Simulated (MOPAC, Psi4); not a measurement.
Two rigid molecules brought together: HF ··· HF (SMILES F and F). Monomers: optimised at B3LYP-D3(BJ) (def2-TZVP), held rigid. Orientation: lowest of the rigid-body minima from ten starts at GFN2-xTB. R is the distance of the centres of mass, along which the second monomer moves.

Levels of theory: AM1, restricted, heats of formation (MOPAC); CCSD(T)/aug-cc-pVDZ = Psi4 1.11 with DF-CCSD(T)/aug-cc-pVDZ, frozen core, counterpoise-corrected.

Interaction energies in kJ/mol:

```csv
R / Å,AM1
2.20,85.81
2.38,34.83
2.55,5.46
2.79,-10.58
2.98,-12.93
3.21,-12.04
3.50,-9.31
3.78,-6.81
4.31,-4.18
4.95,-2.83
6.01,-1.64
7.28,-0.94
```

Q: What does CCSD(T)/aug-cc-pVDZ give at the same points?

A: 2.20: 51.59; 2.38: 10.70; 2.55: -5.52; 2.79: -12.63; 2.98: -13.05; 3.21: -11.59; 3.50: -9.25; 3.78: -7.36; 4.31: -4.92; 4.95: -3.22; 6.01: -1.79; 7.28: -1.00 (kJ/mol).
